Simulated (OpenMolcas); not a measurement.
# SiNH3 (SMILES N[SiH]) at 3 levels

Wanted: a comparison of 3 runs (UB3LYP/STO-3G, ACPF/STO-3G, CISD/STO-3G) of SiNH3. 

The results are computed with OpenMolcas 26.06.

## 1. The molecule

SiNH3: 5 atoms, total charge 0, spin state singlet. SMILES: `N[SiH]`. The Si2–H5 distance was set to 2.241 Å, away from the relaxed value. At this shape a bond of the SMILES string is far longer than usual.

Bond lengths: N1–Si2 1.713 Å, N1–H3 1.011 Å, N1–H4 1.006 Å. Angles: Si2–N1–H3 126.2°, Si2–N1–H4 122.7°, H3–N1–H4 111.2°. A long bond or contact: Si2–H5 2.241 Å.

## 2. The energy at UB3LYP/STO-3G (run 1)

The input, geom.xyz:

```xyz
5

N     -0.852774    -0.531439     0.619891
Si    -0.548644     1.132851     0.886681
H     -0.365024    -1.129709    -0.032249
H     -1.563604    -1.039739     1.117671
H      1.113660     1.319360    -0.604190
```

The input, mol.inp:

```
* H3NSi Kohn-Sham DFT
&GATEWAY
BASLIB=$CurrDir
COORD=geom.xyz
BASIS=STO-3G
GROUP=NoSym
&SEWARD
GRIDINPUT
Grid=UltraFine
End of Grid
&SCF
UHF
KSDFT=B3LYP
THRESHOLDS=1e-10 1e-07 1e-07 1e-05
SCRAMBLE=0.25
PRORBITALS=1 1
```

The basis set STO-3G is read from a file made from the Basis Set Exchange's data (not shown).

Started as:

```
$ export MOLCAS_MEM=1860
$ pymolcas mol.inp > mol.log
```

The program printed:

```text
--- Start Module: gateway ---
[...]
--- Stop Module: gateway /rc=_RC_ALL_IS_WELL_ ---
--- Start Module: seward ---
[...]
      Basis functions           17
--- Stop Module: seward /rc=_RC_ALL_IS_WELL_ ---
--- Start Module: scf ---
[...]
       Convergence after  21 Iterations
[...]
::    Total KS-DFT energy                            -341.8169257796
[...]
      Total spin, S                                    -0.0000000000
[...]
      Total electronic charge=   24.000000
      Total            charge=   -0.000000
[...]
      Dipole Moment (debye):
      Origin of the operator (angstrom)=   -0.6247    0.5199    0.7549
                   X= -1.7716E+00               Y= -1.8113E+00               Z=  1.0603E+00           Total=  2.7465E+00
      Quadrupole Moment (debye*angstrom):
[...]
--- Stop Module: scf /rc=_RC_ALL_IS_WELL_ ---
[...]
```

Run time: 9.6 s. Hardware: 1 thread of Arm Neoverse V1, shared host; peak memory 0.37 GiB.

## 3. A single-point energy at ACPF/STO-3G (run 2)

geom.xyz is that of step 2.

The input, mol.input:

```
&gateway
  baslib = $CurrDir
  coord = geom.xyz
  basis = STO-3G
  group = NoSym

&seward

&scf
  thresholds = 1e-10 1e-07 1e-07 1e-05
  prorbitals = 1 1

&motra
  frozen = 6

&guga
  electrons = 12
  spin = 1
  inactive = 6
  active = 0
  ciall = 1

&cpf
  acpf
```

The basis set STO-3G is read from a file made from the Basis Set Exchange's data (not shown).

Started as:

```
$ export MOLCAS_MEM=1860
$ pymolcas mol.input > mol.log
```

The program printed:

```text
--- Start Module: gateway ---
[...]
--- Stop Module: gateway /rc=_RC_ALL_IS_WELL_ ---
[...]
      Basis functions           17
[...]
       Convergence after  12 Iterations
[...]
::    Total SCF energy                               -340.9142644903
[...]
      Total spin, S                                     0.0000000000
[...]
      *** WARNING: Default frozen orbitals is overwritten by user input.
      *** Default values:   3
[...]
--- Start Module: guga ---
[...]
--- Stop Module: guga /rc=_RC_ALL_IS_WELL_ ---
--- Start Module: cpf ---
[...]
      Active orbitals                            0       0
[...]
      Spin quantum number                      0.0
[...]
     FINAL ACPF ENERGY        -341.06705186
     FINAL CORRELATION ENERGY   -0.15278737  REFERENCE ENERGY    -340.91426449
[...]
      Title:  ACPF natural orbitals
[...]
      Total electronic charge=   24.000000
      Total            charge=    0.000000
[...]
      Dipole Moment (debye):
      Origin of the operator (angstrom)=   -0.6247    0.5199    0.7549
                   X= -1.0694E+00               Y= -1.7442E+00               Z=  4.2642E-01           Total=  2.0899E+00
      Quadrupole Moment (debye*angstrom):
[...]
--- Stop Module: cpf /rc=_RC_ALL_IS_WELL_ ---
[...]
```

Run time: 1.7 s. Hardware: 1 thread of Arm Neoverse V1, shared host; peak memory 0.37 GiB.

## 4. The energy at CISD/STO-3G (run 3)

geom.xyz is that of step 3.

The input, mol.input:

```
* H3NSi CISD
&GATEWAY
BASLIB
$CurrDir
COORD
geom.xyz
BASIS
STO-3G
GROUP
NoSym
&SEWARD
&SCF
THRESHOLDS
1e-10 1e-07 1e-07 1e-05
PRORBITALS
1 1
&MOTRA
FROZEN
6
&GUGA
ELECTRONS
12
SPIN
1
INACTIVE
6
ACTIVE
0
CIALL
1
&CPF
SDCI
```

The basis set STO-3G is read from a file made from the Basis Set Exchange's data (not shown).

Started as:

```
$ export MOLCAS_MEM=1860
$ pymolcas mol.input > mol.log
```

The program printed:

```text
--- Start Module: gateway ---
[...]
--- Stop Module: gateway /rc=_RC_ALL_IS_WELL_ ---
[...]
      Basis functions           17
[...]
       Convergence after  12 Iterations
[...]
::    Total SCF energy                               -340.9142644903
[...]
      Total spin, S                                     0.0000000000
[...]
      *** WARNING: Default frozen orbitals is overwritten by user input.
      *** Default values:   3
[...]
--- Start Module: guga ---
[...]
--- Stop Module: guga /rc=_RC_ALL_IS_WELL_ ---
--- Start Module: cpf ---
[...]
      Active orbitals                            0       0
[...]
      Spin quantum number                      0.0
[...]
     FINAL CI ENERGY          -341.04815833
     FINAL CORRELATION ENERGY   -0.13389384  REFERENCE ENERGY    -340.91426449
[...]
     REL. CI ENERGY           -341.04815833
[...]
      Total electronic charge=   24.000000
      Total            charge=   -0.000000
[...]
      Dipole Moment (debye):
      Origin of the operator (angstrom)=   -0.6247    0.5199    0.7549
                   X= -1.3756E+00               Y= -1.5801E+00               Z=  7.6690E-01           Total=  2.2309E+00
      Quadrupole Moment (debye*angstrom):
[...]
--- Stop Module: cpf /rc=_RC_ALL_IS_WELL_ ---
[...]
```

It took 1.7 s on 1 thread of Arm Neoverse V1, shared host; peak memory 0.37 GiB.

## 5. Overview of the runs

```
run          level  integration grid  scramble  energy (Eh)  dipole moment (D) of the reference  HOMO energy (eV)  LUMO energy (eV)  wall time
  1  UB3LYP/STO-3G         UltraFine      0.25  -341.816926                                2.75             -2.32              2.46      9.6 s
  2    ACPF/STO-3G                 –         –  -341.067052                                2.62             -4.81              6.71      1.7 s
  3    CISD/STO-3G                 –         –  -341.048158                                2.62             -4.81              6.71      1.7 s
```

## 6. Results

```
                                          quantity          value
                               run 3: total energy  -341.04816 Eh
         run 3: dipole moment (mean-field density)         2.62 D
        run 3: HOMO energy (Hartree–Fock orbitals)       -4.81 eV
        run 3: LUMO energy (Hartree–Fock orbitals)        6.71 eV
      run 3: HOMO–LUMO gap (Hartree–Fock orbitals)       11.51 eV
run 3: correlation energy (6 core orbitals frozen)     -133.9 mEh
```

In runs 1, 2, 3 the basis is minimal, so the values are rough. All runs together took 13 s, the longest 9.6 s.
